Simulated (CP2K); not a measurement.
**A workflow on C2H2NO2 (SMILES NC(=O)[C]=O)**

We compute a geometry optimisation (doublet C2H2NO2, PM6), then energy and gradient (quartet C2H2NO2, PM6), then a structure relaxation (quartet C2H2NO2, PM6), then energy and forces (doublet C2H2NO2, PM6) of C2H2NO2. 

Program for the calculation: CP2K 2026.2.

1 further run of the same task is left out (set aside as unsound or not needed).

## (1) The system as given

C2H2NO2 has 7 atoms, charge 0, and is taken as a doublet. As SMILES, `NC(=O)[C]=O`. The coordinates come from a GFN2-xTB relaxation. This is one conformer, not always the lowest. The run starts from this shape.

Bond lengths: N1–C2 1.370 Å, C2–O3 1.242 Å, C2–C4 1.384 Å, C4–O5 1.169 Å, N1–H6 1.007 Å, N1–H7 1.005 Å. Angles: N1–C2–O3 125.3°, N1–C2–C4 121.6°, O3–C2–C4 112.8°, C2–C4–O5 161.9°, C2–N1–H6 115.4°, C2–N1–H7 120.0°, H6–N1–H7 117.5°.

## (2) A structure relaxation at PM6 (run 1)

Contents of run.inp:

```
&GLOBAL
    PROJECT_NAME run
    RUN_TYPE GEO_OPT
    PRINT_LEVEL LOW
&END GLOBAL

&FORCE_EVAL
    METHOD QS
    &DFT
        MULTIPLICITY 2
        SPIN_POLARIZED T
        &QS
            METHOD PM6
            EPS_DEFAULT 1.0E-10
            &SE
                &COULOMB
                    CUTOFF [angstrom] 50
                    RC_RANGE [angstrom] 0
                &END COULOMB
                &EXCHANGE
                    CUTOFF [angstrom] 50
                    RC_RANGE [angstrom] 0
                &END EXCHANGE
            &END SE
        &END QS
        ! isolated system
        &POISSON
            PERIODIC NONE
            POISSON_SOLVER ANALYTIC
        &END POISSON
        ! SCF settings
        &SCF
            SCF_GUESS ATOMIC
            EPS_SCF 1.0E-06
            MAX_SCF 80
            ADDED_MOS 4
            &DIAGONALIZATION
                ALGORITHM STANDARD
            &END DIAGONALIZATION
            &MIXING
                METHOD DIRECT_P_MIXING
                ALPHA 0.4
            &END MIXING
        &END SCF
        ! extra output
        &PRINT
            &MOMENTS
                PERIODIC F
                REFERENCE COM
                MAX_MOMENT 1
            &END MOMENTS
            &MULLIKEN OFF
            &END MULLIKEN
            &HIRSHFELD OFF
            &END HIRSHFELD
        &END PRINT
    &END DFT
    &SUBSYS
        &CELL
            ABC 10.3 10.5 11.5
            PERIODIC NONE
        &END CELL
        &COORD
            N      0.104160     0.863540     0.707970
            C      0.305640    -0.280450    -0.019210
            O      1.242800    -1.078610     0.143220
            C     -0.473410    -0.584330    -1.122190
            O     -1.039700    -1.181480    -1.951840
            H      0.652660     0.943980     1.548430
            H     -0.792150     1.317340     0.693630
        &END COORD
        &TOPOLOGY
            &CENTER_COORDINATES
            &END CENTER_COORDINATES
        &END TOPOLOGY
    &END SUBSYS
&END FORCE_EVAL

&MOTION
    &GEO_OPT
        OPTIMIZER BFGS
        MAX_ITER 100
        MAX_FORCE 4.5E-04
        RMS_FORCE 3.0E-04
    &END GEO_OPT
    &PRINT
        &TRAJECTORY
            &EACH
                GEO_OPT 1
            &END EACH
        &END TRAJECTORY
        &FORCES ON
            &EACH
                GEO_OPT 1
            &END EACH
        &END FORCES
        &RESTART OFF
        &END RESTART
        &RESTART_HISTORY OFF
        &END RESTART_HISTORY
    &END PRINT
&END MOTION
```

Run with:

```bash
$ OMP_NUM_THREADS=1 cp2k.psmp run.inp > run.out
```

Log:

```text
CP2K| version string:                                       CP2K version 2026.2
[...]
 GLOBAL| Method name                                                        CP2K
[...]
 GLOBAL| Run type                                                        GEO_OPT
[...]
                             - Atoms:                                          7
[...]
                             - Spherical basis functions:                     22
[...]
 Number of electrons:                                                         14
[...]
     1 P_Mix/Diag. 0.40E+00    0.0     0.37075836       -31.5068017699 -3.15E+01
[...]
  *** SCF run converged in    37 steps ***
[...]
 ENERGY| Total FORCE_EVAL ( QS ) energy [hartree]            -37.966295784243393
[...]
 OPT| Step number                                                              0
[...]
 OPT| Total energy [hartree]                                      -37.9662957842
[...]
 OPT| Step number                                                             18
[...]
 OPT| Total energy [hartree]                                      -37.9789399497
[...]
 OPT| Step number                                                             19
[...]
 OPT| Total energy [hartree]                                      -37.9789404495
[...]
 ***                    GEOMETRY OPTIMIZATION COMPLETED                      ***
[...]
     7 DIIS/Diag.  0.22E-06    0.0     0.00000053       -37.9789404495 -3.93E-11
  *** SCF run converged in     7 steps ***
  Core-core repulsion energy [eV]:                           1841.03155443191349
  Core Hamiltonian energy [eV]:                             -1706.55855456077666
  Two-electron integral energy [eV]:                        -2335.86505381512688
  Electronic energy [eV]:                                   -2874.49108146833987
  Total energy [eV]:                                        -1033.45952703642661
  Atomic reference energy [eV]:                              1031.50823998316628
  Heat of formation [kcal/mol]:                               -44.99775199063538
[...]
 SE_DIPOLE| Moment [Debye]          1.87937509      -2.95138697      -1.16713289
 SE_DIPOLE| Derivative [a.u.]       0.00000000       0.00000000       0.00000000
 ENERGY| Total FORCE_EVAL ( QS ) energy [hartree]            -37.978940449492256
[...]
```

It took 1.8 s on 1 thread of Arm Neoverse N1, shared host; peak memory 0.14 GiB.

Step by step:

| step | energy from the first frame kept (eV) | largest force (eV/Å) |
| --- | --- | --- |
| 1 | 0.0000 | 1.8696 |
| 2 | -0.0846 | 0.6977 |
| 3 | -0.1235 | 1.0550 |
| 4 | -0.1398 | 0.6371 |
| 5 | -0.1524 | 0.3480 |
| 6 | -0.1575 | 0.1921 |
| 7 | -0.1611 | 0.1687 |
| 8 | -0.1656 | 0.2461 |
| 9 | -0.1685 | 0.1856 |
| 10 | -0.1701 | 0.1106 |
| 11 | -0.1704 | 0.0608 |
| 12 | -0.1705 | 0.0236 |
| 13 | -0.1706 | 0.0150 |
| 14 | -0.1706 | 0.0234 |
| 15 | -0.1706 | 0.0220 |
| 16 | -0.1707 | 0.0274 |
| 17 | -0.1707 | 0.0339 |
| 18 | -0.1707 | 0.0298 |
| 19 | -0.1707 | 0.0160 |
| 20 | -0.1707 | 0.0160 |

After the run. Bond lengths: N1–C2 1.390 Å, C2–O3 1.216 Å, C2–C4 1.486 Å, C4–O5 1.158 Å, N1–H6 1.011 Å, N1–H7 1.004 Å. Angles: N1–C2–O3 122.7°, N1–C2–C4 114.7°, O3–C2–C4 122.5°, C2–C4–O5 145.8°, C2–N1–H6 119.1°, C2–N1–H7 123.4°, H6–N1–H7 116.4°.

## (3) The quartet: energy and gradient at PM6 (run 2)

Contents of gas.inp:

```
&global
  project_name gas
  run_type ENERGY_FORCE
  print_level MEDIUM
&end

&force_eval
  method QUICKSTEP
  &dft
    charge 0
    multiplicity 4
    uks T
    &qs
      method PM6
      eps_default 1.0E-10
      &se
        &coulomb
          cutoff [angstrom] 50
          rc_range [angstrom] 0
        &end
        &exchange
          cutoff [angstrom] 50
          rc_range [angstrom] 0
        &end
      &end
    &end
    &poisson
      periodic NONE
      poisson_solver ANALYTIC
    &end
    ! self-consistent field
    &scf
      scf_guess ATOMIC
      eps_scf 1.0E-06
      max_scf 80
      added_mos 8
      &diagonalization
        algorithm STANDARD
      &end
      &mixing
        method DIRECT_P_MIXING
        alpha 0.4
      &end
    &end
    &print
      &moments
        periodic F
        reference COM
        max_moment 1
      &end
      &mo ON
        energies T
        occupation_numbers T
        ndigits 6
        &each
          qs_scf 0
        &end
        add_last NUMERIC
      &end
      &hirshfeld OFF
      &end
    &end
  &end
  ! structure
  &subsys
    &cell
      abc [angstrom] 10.6 10.5 11.4
      periodic NONE
    &end
    &coord
      N      5.040673     5.881140     6.737660
      C      5.458968     4.841966     5.914432
      O      6.436855     4.162484     6.160203
      C      4.660030     4.672372     4.673340
      O      3.827606     4.064287     4.146845
      H      5.599904     6.124497     7.543523
      H      4.314957     6.528117     6.486055
    &end
    &topology
      &center_coordinates
      &end
    &end
  &end
  &print
    &forces ON
    &end
  &end
&end
```

Run with:

```bash
$ OMP_NUM_THREADS=1 cp2k.psmp -i gas.inp -o gas.out
```

Log:

```text
CP2K| version string:                                       CP2K version 2026.2
[...]
 GLOBAL| Method name                                                        CP2K
[...]
 GLOBAL| Run type                                                   ENERGY_FORCE
[...]
 *** WARNING in qs_environment.F:2210 :: More added MOs requested than     ***
 *** available. The full set of unoccupied MOs will be used. Use           ***
 *** 'ADDED_MOS -1' to always use all available MOs and to get rid of this ***
[...]
                             - Atoms:                                          7
[...]
                             - Spherical basis functions:                     22
[...]
 Number of electrons:                                                         15
[...]
     1 P_Mix/Diag. 0.40E+00    0.0     0.31019528       -31.5430833245 -3.15E+01
[...]
    59 DIIS/Diag.  0.25E-06    0.0     0.00000035       -37.8618056918 -6.42E-12
  *** SCF run converged in    59 steps ***
  Core-core repulsion energy [eV]:                           1841.03145233187138
  Core Hamiltonian energy [eV]:                             -1693.07405158742654
  Two-electron integral energy [eV]:                        -2356.45905785143623
  Electronic energy [eV]:                                   -2871.30358051314442
  Total energy [eV]:                                        -1030.27212818127327
  Atomic reference energy [eV]:                              1031.50823998316628
  Heat of formation [kcal/mol]:                                28.50541759160546
[...]
 SE_DIPOLE| Moment [Debye]          1.57778972      -4.77668023      -3.84483494
 SE_DIPOLE| Derivative [a.u.]       0.00000000       0.00000000       0.00000000
 ENERGY| Total FORCE_EVAL ( QS ) energy [hartree]            -37.861805691778315
 FORCES| Atomic forces [hartree/bohr]
 FORCES|   Atom     x               y               z               |f|
 FORCES|      1 -3.11875559E-03  2.45239663E-02  2.71081357E-02   3.66879078E-02
 FORCES|      2 -5.66579298E-02  9.54386165E-03 -6.17678518E-02   8.43591952E-02
 FORCES|      3  6.26156468E-02 -4.03144502E-02  2.86018216E-02   7.97749229E-02
 FORCES|      4  1.24506941E-03  2.02806025E-02  1.03845690E-02   2.28186834E-02
 FORCES|      5 -3.37677699E-03 -1.35090129E-02 -3.45503088E-03   1.43468913E-02
 FORCES|      6 -4.51439935E-04 -8.85040850E-04  1.08691214E-03   1.47257371E-03
 FORCES|      7 -2.55813916E-04  3.60073436E-04 -1.95855580E-03   2.00774363E-03
 FORCES| Sum    -2.22044605E-16 -3.05311332E-16 -1.05471187E-15
 FORCES| Total atomic force                                       1.12023924E-15
[...]
```

It took 0.56 s on 1 thread of Arm Neoverse N1, shared host; peak memory 0.14 GiB.

## (4) The quartet: a geometry optimisation at PM6 (run 3)

Contents of calc.inp:

```
&FORCE_EVAL
  METHOD QUICKSTEP
  &DFT
    CHARGE 0
    MULTIPLICITY 4
    SPIN_POLARIZED T
    &QS
      METHOD PM6
      EPS_DEFAULT 1.0E-10
      &SE
        &COULOMB
          CUTOFF [angstrom] 50
          RC_RANGE [angstrom] 0
        &END COULOMB
        &EXCHANGE
          CUTOFF [angstrom] 50
          RC_RANGE [angstrom] 0
        &END EXCHANGE
      &END SE
    &END QS
    &POISSON
      PERIODIC NONE
      POISSON_SOLVER ANALYTIC
    &END POISSON
    &SCF
      SCF_GUESS ATOMIC
      EPS_SCF 1.0E-06
      MAX_SCF 80
      ADDED_MOS 8
      &DIAGONALIZATION
        ALGORITHM STANDARD
      &END DIAGONALIZATION
      &MIXING
        METHOD DIRECT_P_MIXING
        ALPHA 0.4
      &END MIXING
    &END SCF
    &PRINT
      &MOMENTS
        PERIODIC F
        REFERENCE COM
        MAX_MOMENT 1
      &END MOMENTS
      &MULLIKEN OFF
      &END MULLIKEN
      &HIRSHFELD OFF
      &END HIRSHFELD
    &END PRINT
  &END DFT
  &SUBSYS
    &CELL
      ABC [angstrom] 10.6 10.5 11.4
      PERIODIC NONE
    &END CELL
    &COORD
      N      5.040673     5.881140     6.737660
      C      5.458968     4.841966     5.914432
      O      6.436855     4.162484     6.160203
      C      4.660030     4.672372     4.673340
      O      3.827606     4.064287     4.146845
      H      5.599904     6.124497     7.543523
      H      4.314957     6.528117     6.486055
    &END COORD
    &TOPOLOGY
      &CENTER_COORDINATES
      &END CENTER_COORDINATES
    &END TOPOLOGY
  &END SUBSYS
&END FORCE_EVAL
&MOTION
  &GEO_OPT
    OPTIMIZER BFGS
    MAX_ITER 100
    MAX_FORCE 4.5E-04
    RMS_FORCE 3.0E-04
  &END GEO_OPT
  &PRINT
    &TRAJECTORY
      &EACH
        GEO_OPT 1
      &END EACH
    &END TRAJECTORY
    &FORCES ON
      &EACH
        GEO_OPT 1
      &END EACH
    &END FORCES
    &RESTART OFF
    &END RESTART
    &RESTART_HISTORY OFF
    &END RESTART_HISTORY
  &END PRINT
&END MOTION
&GLOBAL
  PROJECT calc
  RUN_TYPE GEO_OPT
  PRINT_LEVEL LOW
&END GLOBAL
```

Run with:

```bash
$ OMP_NUM_THREADS=1 cp2k.psmp -i calc.inp > calc.out 2>&1
```

Log:

```text
CP2K| version string:                                       CP2K version 2026.2
[...]
 GLOBAL| Method name                                                        CP2K
[...]
 GLOBAL| Run type                                                        GEO_OPT
[...]
 *** WARNING in qs_environment.F:2210 :: More added MOs requested than     ***
 *** available. The full set of unoccupied MOs will be used. Use           ***
 *** 'ADDED_MOS -1' to always use all available MOs and to get rid of this ***
[...]
                             - Atoms:                                          7
[...]
                             - Spherical basis functions:                     22
[...]
 Number of electrons:                                                         15
[...]
     1 P_Mix/Diag. 0.40E+00    0.0     0.31019528       -31.5430833245 -3.15E+01
[...]
  *** SCF run converged in    59 steps ***
[...]
 ENERGY| Total FORCE_EVAL ( QS ) energy [hartree]            -37.861805691778315
[...]
 OPT| Step number                                                              0
[...]
 OPT| Total energy [hartree]                                      -37.8618056918
[...]
 OPT| Step number                                                             16
[...]
 OPT| Total energy [hartree]                                      -37.8876576326
[...]
 OPT| Step number                                                             17
[...]
 OPT| Total energy [hartree]                                      -37.8876586240
[...]
 ***                    GEOMETRY OPTIMIZATION COMPLETED                      ***
[...]
    10 DIIS/Diag.  0.19E-06    0.0     0.00000067       -37.8876586240 -8.28E-12
  *** SCF run converged in    10 steps ***
  Core-core repulsion energy [eV]:                           1829.58388889367166
  Core Hamiltonian energy [eV]:                             -1691.82483665786981
  Two-electron integral energy [eV]:                        -2337.46934896118955
  Electronic energy [eV]:                                   -2860.55951113846459
  Total energy [eV]:                                        -1030.97562224479316
  Atomic reference energy [eV]:                              1031.50823998316628
  Heat of formation [kcal/mol]:                                12.28245780501055
[...]
 SE_DIPOLE| Moment [Debye]          0.40249013      -5.16361493      -4.14576709
 SE_DIPOLE| Derivative [a.u.]       0.00000000       0.00000000       0.00000000
 ENERGY| Total FORCE_EVAL ( QS ) energy [hartree]            -37.887658624035410
[...]
```

It took 2.2 s on 1 thread of Arm Neoverse N1, shared host; peak memory 0.14 GiB.

The path in brief:

| step | energy from the first frame kept (eV) | largest force (eV/Å) |
| --- | --- | --- |
| 1 | 0.0000 | 2.0259 |
| 2 | 0.0043 | 3.9119 |
| 3 | -0.1911 | 1.1046 |
| 4 | -0.2825 | 0.8609 |
| 5 | -0.2912 | 4.1389 |
| 6 | -0.3604 | 0.7513 |
| 7 | -0.3753 | 0.5768 |
| 8 | -0.3917 | 0.5177 |
| 9 | -0.3968 | 0.1786 |
| 10 | -0.4046 | 0.2816 |
| 11 | -0.4079 | 0.2922 |
| 12 | -0.4097 | 0.2140 |
| 13 | -0.4111 | 0.0989 |
| 14 | -0.4114 | 0.0694 |
| 15 | -0.4116 | 0.0578 |
| 16 | -0.4117 | 0.0131 |
| 17 | -0.4117 | 0.0107 |
| 18 | -0.4117 | 0.0107 |

After the run. Bond lengths: N1–C2 1.439 Å, C2–O3 1.277 Å, C2–C4 1.401 Å, C4–O5 1.173 Å, N1–H6 1.010 Å, N1–H7 1.006 Å. Angles: N1–C2–O3 111.0°, N1–C2–C4 116.1°, O3–C2–C4 132.9°, C2–C4–O5 146.8°, C2–N1–H6 118.4°, C2–N1–H7 123.0°, H6–N1–H7 118.6°.

## (5) Energy and forces at PM6 (run 4)

Contents of molecule.inp:

```
&GLOBAL
  PROJECT_NAME molecule
  RUN_TYPE ENERGY_FORCE
  PRINT_LEVEL MEDIUM
&END
&FORCE_EVAL
  METHOD QUICKSTEP
  &DFT
    CHARGE 0
    MULTIPLICITY 2
    SPIN_POLARIZED T
    &QS
      METHOD PM6
      EPS_DEFAULT 1.0E-10
      &SE
        &COULOMB
          CUTOFF [angstrom] 50
          RC_RANGE [angstrom] 0
        &END
        &EXCHANGE
          CUTOFF [angstrom] 50
          RC_RANGE [angstrom] 0
        &END
      &END
    &END
    &POISSON
      PERIODIC NONE
      POISSON_SOLVER ANALYTIC
    &END
    &SCF
      SCF_GUESS ATOMIC
      EPS_SCF 1.0E-06
      MAX_SCF 80
      ADDED_MOS 4
      &DIAGONALIZATION
        ALGORITHM STANDARD
      &END
      &MIXING
        METHOD DIRECT_P_MIXING
        ALPHA 0.4
      &END
    &END
    &PRINT
      &MOMENTS
        PERIODIC F
        REFERENCE COM
        MAX_MOMENT 1
      &END
      &MO ON
        ENERGIES T
        OCCUPATION_NUMBERS T
        NDIGITS 6
        &EACH
          QS_SCF 0
        &END
        ADD_LAST NUMERIC
      &END
      &HIRSHFELD OFF
      &END
    &END
  &END
  &SUBSYS
    &CELL
      ABC [angstrom] 10.4 10.6 11.5
      PERIODIC NONE
    &END
    &COORD
      N      5.306692     5.917788     6.567191
      C      5.484453     4.768060     5.720468
      O      6.525973     4.109798     6.054415
      C      4.520835     4.583948     4.720320
      O      4.151289     3.925736     3.822807
      H      5.983425     6.085225     7.297358
      H      4.540757     6.560903     6.463210
    &END
    &TOPOLOGY
      &CENTER_COORDINATES
      &END
    &END
  &END
  &PRINT
    &FORCES ON
    &END
  &END
&END
```

Run with:

```bash
$ OMP_NUM_THREADS=1 cp2k.psmp -i molecule.inp > molecule.out 2>&1
```

Log:

```text
CP2K| version string:                                       CP2K version 2026.2
[...]
 GLOBAL| Method name                                                        CP2K
[...]
 GLOBAL| Run type                                                   ENERGY_FORCE
[...]
                             - Atoms:                                          7
[...]
                             - Spherical basis functions:                     22
[...]
 Number of electrons:                                                         14
[...]
     1 P_Mix/Diag. 0.40E+00    0.0     0.31241955       -31.6255610074 -3.16E+01
[...]
    32 DIIS/Diag.  0.76E-07    0.0     0.00000067       -37.9604787865 -9.73E-13
  *** SCF run converged in    32 steps ***
  Core-core repulsion energy [eV]:                           1829.58372142088297
  Core Hamiltonian energy [eV]:                             -1703.06314648536704
  Two-electron integral energy [eV]:                        -2318.95546914889201
  Electronic energy [eV]:                                   -2862.54088105981282
  Total energy [eV]:                                        -1032.95715963893008
  Atomic reference energy [eV]:                              1031.50823998316628
  Heat of formation [kcal/mol]:                               -33.41288367361575
[...]
 SE_DIPOLE| Moment [Debye]          1.67931390      -2.73538986      -0.91314897
 SE_DIPOLE| Derivative [a.u.]       0.00000000       0.00000000       0.00000000
 ENERGY| Total FORCE_EVAL ( QS ) energy [hartree]            -37.960478786529372
 FORCES| Atomic forces [hartree/bohr]
 FORCES|   Atom     x               y               z               |f|
 FORCES|      1 -6.16080914E-03 -2.80511919E-02 -2.98520886E-02   4.14242940E-02
 FORCES|      2  9.95742943E-02  1.48829278E-02  9.96596840E-02   1.41663666E-01
 FORCES|      3 -6.10039476E-02  2.54706279E-02 -3.09890530E-02   7.30106562E-02
 FORCES|      4 -4.04639879E-02 -2.22620871E-02 -5.45504173E-02   7.14750507E-02
 FORCES|      5  6.71816899E-03  1.19671644E-02  1.62732978E-02   2.12877204E-02
 FORCES|      6 -6.76006270E-04 -9.18564881E-04 -1.28331822E-03   1.71687261E-03
 FORCES|      7  2.01228770E-03 -1.08887612E-03  7.41895288E-04   2.40527787E-03
 FORCES| Sum    -5.27355937E-16 -3.88578059E-16  1.27675648E-15
 FORCES| Total atomic force                                       1.43499279E-15
[...]
```

It took 0.48 s on 1 thread of Arm Neoverse N1, shared host; peak memory 0.14 GiB.

## (6) Summary of results

| quantity | value |
| --- | --- |
| run 1, PM6: total energy at the end | -37.97894 Eh |
| run 1, PM6: dipole moment | 3.69 D |
| run 1, PM6: heat of formation | -45.0 kcal/mol |
| quartet, run 2: total energy | -37.86181 Eh |
| quartet, run 2: dipole moment | 6.33 D |
| quartet, run 2: HOMO energy (highest over α and β) | -7.48 eV |
| quartet, run 2: LUMO energy (lowest over α and β) | -2.90 eV |
| quartet, run 2: heat of formation at this unrelaxed shape | 28.5 kcal/mol |
| quartet, run 2: largest force on an atom | 4.338 eV/Å |
| quartet, run 3: total energy at the end | -37.88766 Eh |
| quartet, run 3: dipole moment | 6.63 D |
| quartet, run 3: heat of formation | 12.3 kcal/mol |
| run 4, PM6: total energy | -37.96048 Eh |
| run 4, PM6: dipole moment | 3.34 D |
| run 4, PM6: HOMO energy (highest over α and β) | -9.57 eV |
| run 4, PM6: LUMO energy (lowest over α and β) | -1.55 eV |
| run 4, PM6: heat of formation at this unrelaxed shape | -33.4 kcal/mol |
| run 4, PM6: largest force on an atom | 7.285 eV/Å |
| adiabatic energy of the quartet above the doublet (no zero-point term) | 2.484 eV |

In words: The adiabatic energy of the quartet above the doublet (no zero-point term) is 2.48 eV (240 kJ/mol). The optimisation (run 1, PM6) took 19 steps. The optimisation (quartet, run 3) took 17 steps.
